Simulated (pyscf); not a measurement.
H₂N–SiH₃ (SMILES N[SiH3]) + HF (SMILES F) → F–SiH₃ (SMILES F[SiH3]) + NH₃ (SMILES N), a four-centre exchange (singlet surface; N–Si, F–H broken, F–Si, H–N formed). Single points on ωB97X-D3(BJ)/def2-SVP structures (PySCF, gas phase). Correlated levels are frozen-core, on RHF or UHF. ΔMP2 is the change of the MP2 total energy from the triple- to the quadruple-zeta basis. Energies in kcal/mol from the separated reactants.

Small-basis levels: PySCF, no dispersion term, spherical d functions. AM1 to PM7: differences of heats of formation from MOPAC. Cost: rough CPU time at the saddle relative to B3LYP/6-31G*, from one job on a shared machine.

```json
[
 {"level": "HF/STO-3G", "barrier": "[?]", "reaction energy": "-15.1", "cost": "0.06"},
 {"level": "HF/3-21G", "barrier": "0.4", "reaction energy": "-22.5", "cost": "0.08"},
 {"level": "MP2/6-31G*", "barrier": "1.9", "reaction energy": "-27.8", "cost": "0.1"},
 {"level": "SVWN5/6-31G*", "barrier": "-18.1", "reaction energy": "-25.9", "cost": "0.9"},
 {"level": "BP86/6-31G*", "barrier": "-5.5", "reaction energy": "-27.9", "cost": "1"},
 {"level": "PBE/6-31G*", "barrier": "[?]", "reaction energy": "-28.1", "cost": "1"},
 {"level": "B3LYP/STO-3G", "barrier": "-9.7", "reaction energy": "-21.9", "cost": "0.6"},
 {"level": "B3LYP/3-21G", "barrier": "-18.4", "reaction energy": "-26.7", "cost": "0.7"},
 {"level": "PBE/def2-SVP", "barrier": "-5.1", "reaction energy": "-21.2", "cost": "1"},
 {"level": "B3LYP/def2-SVP", "barrier": "1.0", "reaction energy": "-22.5", "cost": "1"},
 {"level": "AM1", "barrier": "66.0", "reaction energy": "-8.7", "cost": "–"},
 {"level": "PM7", "barrier": "32.6", "reaction energy": "-26.1", "cost": "–"},
 {"level": "CCSD(T)/def2-TZVPP + ΔMP2(QZVPP)", "barrier": "[?]", "reaction energy": "-20.2", "cost": "–"}
]
```

Fill in the missing entries.


- HF/STO-3G, barrier: 31.0
- PBE/6-31G*, barrier: -7.8
- CCSD(T)/def2-TZVPP + ΔMP2(QZVPP), barrier: 8.9

Against the last row the barrier runs from -27.3 (B3LYP/3-21G) to +57.0 kcal/mol (AM1); MP2/6-31G* happens to lie closest here (7.1 kcal/mol apart). At SVWN5/6-31G*, BP86/6-31G*, PBE/6-31G*, B3LYP/STO-3G, B3LYP/3-21G, PBE/def2-SVP this geometry lies under one side, so the entry may be no barrier of that level: it is a single point on another level's saddle. CCSD(T)/def2-TZVPP + ΔMP2(QZVPP) has limits of its own. On the reactant side the descent ends in a bound adduct, 10.6 kcal/mol under the separated species and 15.9 kcal/mol under the saddle at ωB97X-D3(BJ)/def2-TZVP. On the product side the descent ends in a complex (not fully relaxed), 4.2 kcal/mol under the separated species and 29.9 kcal/mol under the saddle at ωB97X-D3(BJ)/def2-TZVP. At ωB97X-D3(BJ) the barrier from the zero used here is 5.3 kcal/mol. This is the saddle that the search found; another between the same sides may lie lower. The CCSD(T) − MP2 part came from the unnamed code, without density fitting, on the same reference.
